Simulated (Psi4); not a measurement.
# A workflow on CH2NP (SMILES NC#P)

We compute a geometry optimisation (singlet CH2NP, BLYP/STO-3G), then the energy (doublet CH2NP+, UBLYP/STO-3G), then a structure relaxation (doublet CH2NP+, UBLYP/STO-3G) of CH2NP. 

The calculation is run with Psi4 1.11.

### Step 1. The structure to begin with

CH2NP has 5 atoms, charge 0, and is taken as a singlet. SMILES: `NC#P`. The coordinates come from a GFN2-xTB relaxation. The run starts from this shape.

Bond lengths: N1–C2 1.324 Å, C2–P3 1.558 Å, N1–H4 1.010 Å, N1–H5 1.010 Å. Angles: N1–C2–P3 176.6°, C2–N1–H4 117.7°, C2–N1–H5 117.8°, H4–N1–H5 115.1°.

### Step 2. A geometry optimisation at BLYP/STO-3G (density fitting) (run 1)

Input file run.py:

```python
import psi4

psi4.set_memory('1600 MB')
psi4.set_num_threads(1)
psi4.set_output_file('ch2np.out', False)

m = psi4.geometry("""
0 1
N     -0.249690     0.478770    -0.377010
C      0.394120    -0.479830     0.270960
P      1.223400    -1.594860     0.975620
H     -1.046290     0.213630    -0.939020
H     -0.321530     1.382290     0.069440
units angstrom
symmetry c1
""")

psi4.set_options({
    'basis': 'STO-3G',
})

e_tot, wfn = psi4.optimize("blyp", return_wfn=True)
print('E =', round(e_tot, 9))
print(m.to_string(dtype='xyz', units='Angstrom'))
```

Run with:

```console
$ python run.py
```

ch2np.out:

```text
Psi4 1.11 release

gradient() will perform analytic gradient computation.

   => Loading Basis Set <=

    Name: STO-3G
    Role: ORBITAL
    Keyword: BASIS

         ---------------------------------------------------------
                                   SCF
                              RKS Reference
                        1 Threads,   1525 MiB Core
         ---------------------------------------------------------

  ==> Geometry <==

    Molecular point group: c1
    Full point group: C1

    Geometry (in Angstrom), charge = 0, multiplicity = 1:

       Center              X                  Y                   Z               Mass
    ------------   -----------------  -----------------  -----------------  -----------------
         N           -0.889564535920     1.272839165704    -0.840025886935    14.003074004430
         C           -0.245754535920     0.314239165704    -0.192055886935    12.000000000000
         P            0.583525464080    -0.800790834296     0.512604113065    30.973761998420
         H           -1.686164535920     1.007699165704    -1.402035886935     1.007825032230
         H           -0.961404535920     2.176359165704    -0.393575886935     1.007825032230

  Running in c1 symmetry.

  Rotational constants: A =     10.67350  B =      0.17780  C =      0.17530 [cm^-1]
  Rotational constants: A = 319983.38301  B =   5330.17942  C =   5255.27003 [MHz]
  Nuclear repulsion =   82.017479554530979

  Charge       = 0
  Multiplicity = 1
  Electrons    = 30
  Nalpha       = 15
  Nbeta        = 15

  ==> Algorithm <==

  SCF Algorithm Type is DF.
  DIIS enabled.
  MOM disabled.
  Fractional occupation disabled.
  Guess Type is SAD.
  Energy threshold   = 1.00e-08
  Density threshold  = 1.00e-08
  Integral threshold = 1.00e-12

  ==> Primary Basis <==

  Basis Set: STO-3G
    Blend: STO-3G
    Number of shells: 13
    Number of basis functions: 21
    Number of Cartesian functions: 21
    Spherical Harmonics?: true
    Max angular momentum: 1

  ==> DFT Potential <==

   => LibXC <=

    Version 7.1.2

   => Composite Functional: BLYP <=

    BLYP GGA Exchange-Correlation Functional

    Deriv               =              1
    GGA                 =           TRUE
    Meta                =          FALSE

    Exchange Hybrid     =          FALSE
    MP2 Hybrid          =          FALSE

   => Exchange Functionals <=

    1.0000     XC_GGA_X_B88

   => Correlation Functionals <=

    1.0000     XC_GGA_C_LYP

   => LibXC Density Thresholds  <==

    XC_GGA_C_LYP:  1.00E-14
    XC_GGA_X_B88:  1.00E-15

   => Molecular Quadrature <=

    Radial Scheme          =       TREUTLER
    Pruning Scheme         =           NONE
    Nuclear Scheme         =       TREUTLER

    Blocking Scheme        =         OCTREE
    BS radius alpha        =              1
    Pruning alpha          =              1
    Radial Points          =             75
    Spherical Points       =            302
    Total Points           =         105408
    Total Blocks           =            839
    Max Points             =            256
    Max Functions          =             20
    Weights Tolerance      =       1.00E-15

   => Loading Basis Set <=

    Name: (STO-3G AUX)
    Role: JKFIT
    Keyword: DF_BASIS_SCF

  ==> Integral Setup <==

  DFHelper Memory: AOs need 0.002 GiB; user supplied 1.067 GiB.
  SCF_SUBTYPE=INCORE selected. In-core MEM_DF algorithm will be used.
  Using in-core AOs.

  ==> MemDFJK: Density-Fitted J/K Matrices <==

    J tasked:                   Yes
    K tasked:                    No
    wK tasked:                   No
    Memory [MiB]:              1092
    Algorithm:                 Core
    Schwarz Cutoff:           1E-12
    Mask sparsity (%):       2.2676
    Fitting Condition:        1E-10

   => Auxiliary Basis Set <=

  Basis Set: (STO-3G AUX)
    Blend: DEF2-UNIVERSAL-JKFIT
    Number of shells: 100
    Number of basis functions: 316
    Number of Cartesian functions: 377
    Spherical Harmonics?: true
    Max angular momentum: 4

  Cached 100.0% of DFT collocation blocks in 0.051 [GiB].

  Minimum eigenvalue in the overlap matrix is 2.2099292021E-01.
  Reciprocal condition number of the overlap matrix is 1.0169311194E-01.
    Using symmetric orthogonalization.

  ==> Pre-Iterations <==

  SCF Guess: Superposition of Atomic Densities via on-the-fly atomic UHF (no occupation information).

   -------------------------
    Irrep   Nso     Nmo
   -------------------------
     A         21      21
   -------------------------
    Total      21      21
   -------------------------

  ==> Iterations <==

                           Total Energy        Delta E     RMS |[F,P]|

   @DF-RKS iter SAD:  -429.31158952245028   -4.29312e+02   0.00000e+00
   @DF-RKS iter   1:  -430.17246376685671   -8.60874e-01   7.30722e-03 ADIIS/DIIS
   @DF-RKS iter   2:  -429.99661399975747    1.75850e-01   2.46052e-02 ADIIS/DIIS
   @DF-RKS iter   3:  -430.18628726520137   -1.89673e-01   1.88966e-03 ADIIS/DIIS
   @DF-RKS iter   4:  -430.18706630794003   -7.79043e-04   9.85977e-04 ADIIS/DIIS
   @DF-RKS iter   5:  -430.18736342050352   -2.97113e-04   1.79729e-04 ADIIS/DIIS
   @DF-RKS iter   6:  -430.18737092504267   -7.50454e-06   6.14827e-05 DIIS
   @DF-RKS iter   7:  -430.18737212810021   -1.20306e-06   5.66965e-06 DIIS
   @DF-RKS iter   8:  -430.18737213729321   -9.19300e-09   5.49527e-07 DIIS
   @DF-RKS iter   9:  -430.18737213738927   -9.60654e-11   4.33677e-08 DIIS
   @DF-RKS iter  10:  -430.18737213739053   -1.25056e-12   5.01933e-09 DIIS
  Energy and wave function converged.

  ==> Post-Iterations <==

[... 30 lines left out ...]
    One-Electron Energy =                -758.9202892696179106
[... 3 lines left out ...]
    VV10 Nonlocal Energy =                  0.0000000000000000
[... 17 lines left out ...]
 Dipole Z            :          2.0181918           -2.1525239           -0.1343322
[... 128 lines left out ...]
	   Step    Total Energy     Delta E     Max Force     RMS Force      Max Disp      RMS Disp   ~
[... 124 lines left out ...]
   @DF-RKS iter   0:  -430.15640399435381   -4.30156e+02   6.81728e-03
[... 3 lines left out ...]
   @DF-RKS iter   4:  -430.19496838581892   -1.43246e-03   3.67918e-04 ADIIS/DIIS
[... 3 lines left out ...]
   @DF-RKS iter   8:  -430.19500957302677   -1.95604e-09   3.30730e-07 DIIS
[... 9 lines left out ...]
    Final Occupation by Irrep:
[... 11 lines left out ...]
    Two-Electron Energy =                 281.5218172803343464
[... 3 lines left out ...]
    Total Energy =                       -430.1950095730594512
[... 59 lines left out ...]
    Weights Tolerance      =       1.00E-15
[... 56 lines left out ...]
	  Convergence Criteria     1.00e-06 *    3.00e-04 *             o    1.20e-03 *             o
[... 92 lines left out ...]
   @DF-RKS iter   1:  -430.19512394224546   -8.74174e-03   1.80783e-03 ADIIS/DIIS
[... 3 lines left out ...]
   @DF-RKS iter   5:  -430.19647520318603   -1.36683e-05   3.02557e-05 DIIS
[... 3 lines left out ...]
   @DF-RKS iter   9:  -430.19647553648088   -2.27374e-13   1.26071e-09 DIIS
[... 17 lines left out ...]
    Nuclear Repulsion Energy =             80.3702575129442920
[... 3 lines left out ...]
    Empirical Dispersion Energy =           0.0000000000000000
[... 17 lines left out ...]
 Dipole Y            :         -3.4203639            3.8174948            0.3971308
[... 93 lines left out ...]
	Measures of convergence in internal coordinates in au.
[... 102 lines left out ...]
                           Total Energy        Delta E     RMS |[F,P]|
[... 4 lines left out ...]
   @DF-RKS iter   3:  -430.19708178407177   -6.95729e-02   9.51133e-04 ADIIS/DIIS
[... 3 lines left out ...]
   @DF-RKS iter   7:  -430.19740737250788   -9.27628e-10   1.94963e-07 DIIS
[... 9 lines left out ...]
    Final Occupation by Irrep:
[... 11 lines left out ...]
    Two-Electron Energy =                 281.1828276379184217
[... 3 lines left out ...]
    Total Energy =                       -430.1974073725301082
[... 59 lines left out ...]
    Weights Tolerance      =       1.00E-15
[... 56 lines left out ...]
	  Convergence Criteria     1.00e-06 *    3.00e-04 *             o    1.20e-03 *             o
[... 92 lines left out ...]
   @DF-RKS iter   1:  -430.19738696355512   -2.80313e-03   6.00256e-04 ADIIS/DIIS
[... 3 lines left out ...]
   @DF-RKS iter   5:  -430.19749155422380   -7.69536e-08   7.26084e-07 DIIS
[... 9 lines left out ...]
    Final Occupation by Irrep:
[... 11 lines left out ...]
    Two-Electron Energy =                 281.0662755061939606
[... 3 lines left out ...]
    Total Energy =                       -430.1974915545927729
[... 59 lines left out ...]
    Weights Tolerance      =       1.00E-15
[... 56 lines left out ...]
	  Convergence Criteria     1.00e-06 *    3.00e-04 *             o    1.20e-03 *             o
[... 92 lines left out ...]
   @DF-RKS iter   1:  -430.19749213960864   -1.11027e-03   2.86212e-04 ADIIS/DIIS
[... 3 lines left out ...]
   @DF-RKS iter   5:  -430.19751576020906   -1.00181e-08   1.79654e-06 DIIS
[... 3 lines left out ...]
  Energy and wave function converged.
[... 17 lines left out ...]
    One-Electron Energy =                -754.9129652035124991
[... 3 lines left out ...]
    VV10 Nonlocal Energy =                  0.0000000000000000
[... 17 lines left out ...]
 Dipole Z            :          2.2331625           -2.1106222            0.1225403
[... 97 lines left out ...]
	   Step    Total Energy     Delta E     Max Force     RMS Force      Max Disp      RMS Disp
[... 93 lines left out ...]
   @DF-RKS iter   0:  -430.19688820372266   -4.30197e+02   2.67794e-04
[... 3 lines left out ...]
   @DF-RKS iter   4:  -430.19751847834817   -2.55607e-08   5.18225e-06 DIIS
[... 3 lines left out ...]
  Energy and wave function converged.
[... 17 lines left out ...]
    Virtual:

      16A      0.100186    17A      0.126234    18A      0.246549
      19A      0.332004    20A      0.342010    21A      0.618219

    Final Occupation by Irrep:
              A
    DOCC [    15 ]
    NA   [    15 ]
    NB   [    15 ]

  @DF-RKS Final Energy:  -430.19751848597360

   => Energetics <=

    Nuclear Repulsion Energy =             79.9918233436274022
    One-Electron Energy =                -754.8781848826887426
    Two-Electron Energy =                 280.9977666875898308
    DFT Exchange-Correlation Energy =     -36.3089236345021078
    Empirical Dispersion Energy =           0.0000000000000000
    VV10 Nonlocal Energy =                  0.0000000000000000
    Total Energy =                       -430.1975184859736032

Computation Completed

Properties will be evaluated at   0.000000,   0.000000,   0.000000 [a0]

Properties computed using the SCF density matrix

 Multipole Moments:

 ------------------------------------------------------------------------------------
     Multipole            Electronic (a.u.)      Nuclear  (a.u.)        Total (a.u.)
 ------------------------------------------------------------------------------------

 L = 1.  Multiply by 2.5417464519 to convert [e a0] to [Debye]
 Dipole X            :          2.5111303           -3.1315105           -0.6203802
 Dipole Y            :         -3.4762372            3.7549549            0.2787177
 Dipole Z            :          2.2332710           -2.1108531            0.1224179
 Magnitude           :                                                    0.6910436

 ------------------------------------------------------------------------------------

	total time  =          1 seconds =       0.02 minutes

         ------------------------------------------------------------
                                   SCF GRAD
         ------------------------------------------------------------

  ==> Geometry <==

    Molecular point group: c1
    Full point group: C1

    Geometry (in Angstrom), charge = 0, multiplicity = 1:

       Center              X                  Y                   Z               Mass
    ------------   -----------------  -----------------  -----------------  -----------------
         N           -0.826648136804     1.329192087057    -0.949833980188    14.003074004430
         C           -0.226958647876     0.296073608540    -0.181326878918    12.000000000000
         P            0.552773193452    -0.819906218042     0.555292610079    30.973761998420
         H           -1.762444511494     1.017316796777    -1.358780656608     1.007825032230
         H           -1.037988532976     2.187526793842    -0.350824706889     1.007825032230

  Nuclear repulsion =   79.991823343627402

   => Molecular Quadrature <=

    Radial Scheme          =       TREUTLER
    Pruning Scheme         =           NONE
    Nuclear Scheme         =       TREUTLER

    Blocking Scheme        =         OCTREE
    BS radius alpha        =              1
    Pruning alpha          =              1
    Radial Points          =             75
    Spherical Points       =            302
    Total Points           =         105550
    Total Blocks           =            844
    Max Points             =            256
    Max Functions          =             20
    Weights Tolerance      =       1.00E-15

  -Total Gradient:
     Atom            X                  Y                   Z
    ------   -----------------  -----------------  -----------------
       1       -0.000250111202     0.000282735459    -0.000125242904
       2        0.000184418823    -0.000228086829     0.000083716981
       3       -0.000039909730     0.000023004694     0.000026501789
       4        0.000092744291     0.000008307839     0.000051078724
       5        0.000031621821    -0.000095506482    -0.000038077265

	total time  =          0 seconds =       0.00 minutes

    			-----------------------------------------

    			 OPTKING 3.0: for geometry optimizations

    			        with contributions from

    			-----------------------------------------

	                            ===> Fragment 1 <==

	 Z (Atomic Numbers)          Masses                          Geom
	       7.000000            14.003074         -1.56213858  2.51180901 -1.79492609
	       6.000000            12.000000         -0.42888969  0.55949803 -0.34265814
	      15.000000            30.973762          1.04458995 -1.54939820  1.04935095
	       1.000000             1.007825         -3.33053744  1.92245013 -2.56772331
	       1.000000             1.007825         -1.96151405  4.13382653 -0.66296261

	 - Coordinate -           - BOHR/RAD -       - ANG/DEG -
	 R(1,2)           =         2.684186           1.420410
	 R(1,4)           =         2.017869           1.067810
	 R(1,5)           =         2.017866           1.067809
[... 5 lines of this table left out ...]
	 B(4,1,5)         =         1.850595         106.031278

	        --- Internal Coordinate Step in ANG or DEG, aJ/ANG or AJ/DEG ---
	-------------------------------------------------------------------------------
	           Coordinate      Previous         Force          Change          New
	           ----------      --------        ------          ------        ------
	               R(1,2)       1.42041       -0.00218       -0.00038       1.42003
	               R(1,4)       1.06781        0.00084        0.00007       1.06788
	               R(1,5)       1.06781        0.00084        0.00007       1.06788
[... 5 lines of this table left out ...]
	             B(4,1,5)     106.03128        0.00000        0.01651     106.04779
	-------------------------------------------------------------------------------

	                                 ==> Convergence Check <==

	Measures of convergence in internal coordinates in au.

	Criteria marked as inactive (o), active & met (*), and active & unmet ( ).

	----------------------------------------------------------------------------------------------
	   Step    Total Energy     Delta E     Max Force     RMS Force      Max Disp      RMS Disp
	----------------------------------------------------------------------------------------------
	  Convergence Criteria     1.00e-06 *    3.00e-04 *             o    1.20e-03 *             o
	----------------------------------------------------------------------------------------------
	     7    -430.19751849   -2.72e-06      2.65e-04 *    1.15e-04 o    8.54e-04 *    5.51e-04 o  ~
	----------------------------------------------------------------------------------------------

Next Geometry in Ang
	Fragment 1 (Ang)

	    N  -0.8268068397   1.3288077098  -0.9492543041
	    C  -0.2273705042   0.2960196923  -0.1808156063
	    P   0.5531768543  -0.8199947991   0.5549706154
	    H  -1.7624039437   1.0174370486  -1.3592162223
	    H  -1.0378622023   2.1879334166  -0.3511580952

    Final optimized geometry and variables:
    Molecular point group: c1
    Full point group: C1

    Geometry (in Angstrom), charge = 0, multiplicity = 1:

    N           -0.826648136804     1.329192087057    -0.949833980188
    C           -0.226958647876     0.296073608540    -0.181326878918
    P            0.552773193452    -0.819906218042     0.555292610079
    H           -1.762444511494     1.017316796777    -1.358780656608
    H           -1.037988532976     2.187526793842    -0.350824706889

[set-up sections that repeat, and orbital energies of the middle runs, are left out above]
```

On the terminal:

```text
Optimizer: Optimization complete!
E = -430.197518486
5
0 1 CH2NP
N                    -0.826648136804     1.329192087057    -0.949833980188
C                    -0.226958647876     0.296073608540    -0.181326878918
P                     0.552773193452    -0.819906218042     0.555292610079
H                    -1.762444511494     1.017316796777    -1.358780656608
H                    -1.037988532976     2.187526793842    -0.350824706889
```

It took 12 s on 1 thread of Intel Xeon Platinum 8488C (Sapphire Rapids), shared host; peak memory 0.29 GiB.

Step by step:

```tsv
step	energy from the first frame kept (eV)	largest force (eV/Å)
0	0.0000	4.5630
1	-0.2078	0.3325
2	-0.2477	0.4620
3	-0.2731	0.3287
4	-0.2754	0.1286
5	-0.2760	0.0314
6	-0.2761	0.0205
```

After the run. Bond lengths: N1–C2 1.420 Å, C2–P3 1.548 Å, N1–H4 1.068 Å, N1–H5 1.068 Å. Angles: N1–C2–P3 174.0°, C2–N1–H4 111.4°, C2–N1–H5 111.4°, H4–N1–H5 106.0°.

### Step 3. The doublet cation: a single-point energy at UBLYP/STO-3G (density fitting) (run 2)

Input file ch2np.in:

```
memory 1600 mb

molecule {
  1 2
  N     -0.186774     0.535123    -0.486818
  C      0.412916    -0.497996     0.281689
  P      1.192648    -1.613975     1.018308
  H     -1.122570     0.223248    -0.895765
  H     -0.398114     1.393458     0.112191
  units angstrom
}

set {
  reference uks
}

E = energy('blyp/STO-3G')
```

Run with:

```console
$ psi4 -n 1 ch2np.in ch2np.out
```

ch2np.out, shortened:

```text
[...]
  Running in c1 symmetry.
[...]
  Nuclear repulsion =   79.991833489144042
[...]
  Multiplicity = 2
[...]
  Nalpha       = 15
  Nbeta        = 14
[...]
    Number of basis functions: 21
[...]
   @DF-UKS iter   1:  -429.95062383613123   -7.91811e-01   6.79632e-03 DIIS/ADIIS
[...]
   @DF-UKS iter  10:  -429.97321414932242   -2.30693e-09   7.05449e-07 DIIS
[...]
   @S^2 Observed:                7.534009472E-01
[...]
    Orbital Energies [Eh]
    ---------------------
    Alpha Occupied:
       1A    -75.746729     2A    -14.229667     3A    -10.020683
       4A     -6.357577     5A     -4.552270     6A     -4.548433
       7A     -4.544201     8A     -1.070542     9A     -0.869430
      10A     -0.709681    11A     -0.681356    12A     -0.538530
      13A     -0.507287    14A     -0.433166    15A     -0.419321
    Alpha Virtual:
      16A     -0.219553    17A     -0.217562    18A     -0.066582
      19A      0.024614    20A      0.045303    21A      0.268683
    Beta Occupied:
[...]
  @DF-UKS Final Energy:  -429.97321414932242
   => Energetics <=
    Nuclear Repulsion Energy =             79.9918334891440423
    One-Electron Energy =                -744.4240641108941645
    Two-Electron Energy =                 270.2580448789691445
    DFT Exchange-Correlation Energy =     -35.7990284065414102
    Empirical Dispersion Energy =           0.0000000000000000
    VV10 Nonlocal Energy =                  0.0000000000000000
    Total Energy =                       -429.9732141493224162
[...]
 Multipole Moments:
 ------------------------------------------------------------------------------------
     Multipole            Electronic (a.u.)      Nuclear  (a.u.)        Total (a.u.)
 ------------------------------------------------------------------------------------
 L = 1.  Multiply by 2.5417464519 to convert [e a0] to [Debye]
 Dipole X            :          2.2701980           -3.1315108           -0.8613128
 Dipole Y            :         -3.1136791            3.7549551            0.6412761
 Dipole Z            :          1.9853775           -2.1108528           -0.1254753
 Magnitude           :                                                    1.0811285
[...]
```

Wall time 4.5 s (1 thread of Intel Xeon Platinum 8488C (Sapphire Rapids), shared host); peak memory 0.25 GiB.

(Continued in part 2 of 2.)
